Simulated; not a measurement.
# BMg: vertical and adiabatic energies of changing the electron count, by script

Wanted for BMg: vertical and adiabatic energies of changing the electron count.

All numbers are computed with an electronic-structure code, driven from Python. Level of theory: PBE/def2-SVP.

## Step 1: Starting point

Bond lengths: Mg1–B2 2.170 Å.

Input file bmg.xyz:

```xyz
2

Mg    0.00000    0.00000    0.00000
B     0.00000    0.00000    2.17000
```

## Step 2: The script

Contents of adiabatic.py:

```python
import dft as az
import numpy as np


def main() -> None:
    bmg = az.Crystal.molecule_from_extxyz("bmg.xyz")

    job = bmg.calculation().basis(gaussian="def2-SVP").functional("PBE").spin("collinear", total=1)
    symbols = [site.symbol for site in bmg.cartesian_sites]
    start = np.array([site.position_ang for site in bmg.cartesian_sites], dtype=float)
    summary = job.relax(force_tolerance=0.01).run(threads=1, backend="cpu").report
    end = np.array(summary["positions_ang"])

    minimum = az.Crystal.molecule()
    for symbol, place in zip(symbols, end):
        minimum = minimum.atom(symbol, place.tolist())
    ion = minimum.calculation().basis(gaussian="def2-SVP").functional("PBE").charge(1)
    vertical = ion.run(threads=1, backend="cpu").report
    settled = ion.relax(force_tolerance=0.01, max_steps=80).run(threads=1, backend="cpu").report
    print(f"vertical ionisation energy   {vertical['free_energy_ev'] - summary['free_energy_ev']:.3f} eV")
    print(f"adiabatic, no zero point     {settled['free_energy_ev'] - summary['free_energy_ev']:.3f} eV")
    print(f"relaxation energy of the ion {vertical['free_energy_ev'] - settled['free_energy_ev']:.3f} eV")
    ionised = np.array(settled["positions_ang"])
    print("final positions (A) and the move of each atom")
    for symbol, xyz, old in zip(symbols, ionised, end):
        print(f"{symbol:2s} {xyz[0]:10.5f} {xyz[1]:10.5f} {xyz[2]:10.5f}   {np.linalg.norm(xyz - old):7.4f}")


if __name__ == "__main__":
    main()
```

## Step 3: The calls as engine input

The engine receives this input (first run):

```yaml
crystal:
  periodic: [false, false, false]
  atoms:
    - { symbol: Mg, position_ang: [0.0, 0.0, 0.0] }
    - { symbol: B, position_ang: [0.0, 0.0, 2.17] }
basis:
  gaussian:
    orbitals: def2-SVP
hamiltonian:
  xc: pbe
magnetization:
  spin_polarized: true
  initial_magnetization: 1.0
relax:
  f_tol: 0.01
```

## Step 4: The run

Launch:

```console
$ python adiabatic.py
```

The log of the run:

```text
vertical ionisation energy   6.791 eV
adiabatic, no zero point     6.724 eV
relaxation energy of the ion 0.067 eV
final positions (A) and the move of each atom
Mg    0.00000   -0.00000   -0.21041    0.0956
B    -0.00000    0.00000    2.38041    0.0956
```

It took 17 s on 1 thread of Arm Neoverse V1, shared host; peak memory 0.17 GiB.

## Step 5: Inputs of later runs

The engine's inputs for the other runs:

Run 2, against run 1:

```diff
@@ -4,2 +4,2 @@
-    - { symbol: Mg, position_ang: [0.0, 0.0, 0.0] }
-    - { symbol: B, position_ang: [0.0, 0.0, 2.17] }
+    - { symbol: Mg, position_ang: [6.440681810896013e-13, 3.8118788421689885e-13, -0.1148277084743562] }
+    - { symbol: B, position_ang: [-6.440681810896013e-13, -3.8118788421689885e-13, 2.284827708474356] }
@@ -11,5 +11 @@
-magnetization:
-  spin_polarized: true
-  initial_magnetization: 1.0
-relax:
-  f_tol: 0.01
+total_charge: 1.0
```

Run 3, against run 1:

```diff
@@ -4,2 +4,2 @@
-    - { symbol: Mg, position_ang: [0.0, 0.0, 0.0] }
-    - { symbol: B, position_ang: [0.0, 0.0, 2.17] }
+    - { symbol: Mg, position_ang: [6.440681810896013e-13, 3.8118788421689885e-13, -0.1148277084743562] }
+    - { symbol: B, position_ang: [-6.440681810896013e-13, -3.8118788421689885e-13, 2.284827708474356] }
@@ -11,3 +11 @@
-magnetization:
-  spin_polarized: true
-  initial_magnetization: 1.0
+total_charge: 1.0
@@ -15,0 +14 @@
+  max_steps: 80
```

Lines on the test bed's own set-up are left out of the output.

## Step 6: What each run gave

The 3 runs, in the order started:

```tsv
run	kind of run	system	unpaired or total moment	energy (eV)	<S²>	SCF cycles in all	CPU time (s)
1	relaxation	BMg	1	-6108.5507	0.85	291	13
2	single point	BMg, charge +1	not set	-6101.7598	0.00	17	0.41
3	relaxation	BMg, charge +1	not set	-6101.8271	0.00	84	2.9
```

Totals carry meaning only in balanced differences at one level of theory.

## Step 7: The relaxation of run 1, step by step

Step by step:

```
step  energy from step 1 (eV)  largest force component (eV/Å)
   1                   0.0000                          1.3547
   2                  -0.1140                          0.4196
   3                  -0.1325                          0.0299
   4                  -0.1326                          0.0030
```

Step 1 is the start.

Before: Bond lengths: Mg1–B2 2.170 Å.

After: Bond lengths: Mg1–B2 2.400 Å.

## Step 8: The relaxation of run 3, step by step

Relaxation path:

| step | energy from step 1 (eV) | largest force component (eV/Å) |
| --- | --- | --- |
| 1 | 0.0000 | 0.7853 |
| 2 | -0.0660 | 0.0841 |
| 3 | -0.0671 | 0.0331 |
| 4 | -0.0673 | 0.0007 |

Step 1 is the start.

Before: Bond lengths: Mg1–B2 2.400 Å.

After: Bond lengths: Mg1–B2 2.591 Å.

## Step 9: Outcome

| quantity | value |
| --- | --- |
| vertical ionisation energy | 6.791 eV |
| adiabatic ionisation energy, no zero point | 6.724 eV |
| runs compared | 3 |

In words: The ionisation energy is a difference of two total energies at the neutral geometry; letting the ion relax lowers it by 0.07 eV. Run 1: The relaxation took 3 moves; the largest shift is 0.115 Å. Run 3: After 3 moves the largest shift is 0.096 Å. The energies are electronic: no zero-point or thermal terms, and the basis set is short of its limit. The product may relax into another structure. The species is open-shell (spin multiplicity 2). Only the spin states typed were run; another state of an ion can lie lower, by up to an eV or two. The spin state was assumed, and another may lie lower.
